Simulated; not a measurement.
The input, for the program:

```yaml
crystal:
  periodic: [false, false, false]
  atoms:
    - {symbol: C, position_ang: [0.000000, 0.039970, 2.541179]}
    - {symbol: Al, position_ang: [0.000000, -0.007874, 0.644798]}
    - {symbol: P, position_ang: [0.000000, -0.053217, -1.505512]}
    - {symbol: H, position_ang: [0.000000, 1.369829, -1.277445]}
basis:
  gaussian: {orbitals: cc-pVDZ}
magnetization: {spin_polarized: false, initial_magnetization: 5}
correlation: {active_space: {ras: {orbitals: [4, 5, 35], electrons: 33, max_holes: 2, max_particles: 2}, fixed_orbitals: true}}
scf: {lower_state_search: off}
output: {forces: true}
```

```sh
$ dft run in.yaml --threads 1 --pin off --events-out ev --progress --plain --max-ram 2393MiB
```

How does this run end?

Stopped by an error. The settings were drawn as a stress test.
```
these checks for a lower state are left out or cut short: starts, cluster_reference, orbital_swaps, neighbouring_geometries, increment
552 factors; integrals over basis functions are off by at most 1.2e-3 eV
mean field evaluation 1: about -16892.6437 eV, gradient 1.0e1 eV
mean field evaluation 2: about -16892.6498 eV, gradient 1.0e1 eV
mean field evaluation 4: about -16894.2620 eV, gradient 2.7e0 eV
mean field evaluation 8: about -16894.4800 eV, gradient 4.9e-1 eV
mean field evaluation 16: about -16894.5617 eV, gradient 7.4e-5 eV
mean field -16894.56170863 eV, -620.8636912469 hartree, gradient 2.0e-6 eV, S^2 8.750000; 0 other end points of the search recorded, 0 dependent functions left out
reference -16894.56170863 eV, -620.8636912469 hartree; 20, 15 occupied and 35, 40 virtual orbitals, 552 factors
Error: 1 states are sought, and the space of determinants holds 0 states of this symmetry and spin
```

Time and hardware: the run behind this (4 atoms in its input) lasted 0.69 s of wall time on one thread of Arm Neoverse V1. The host was shared, so the time is rough. The program was a development build.
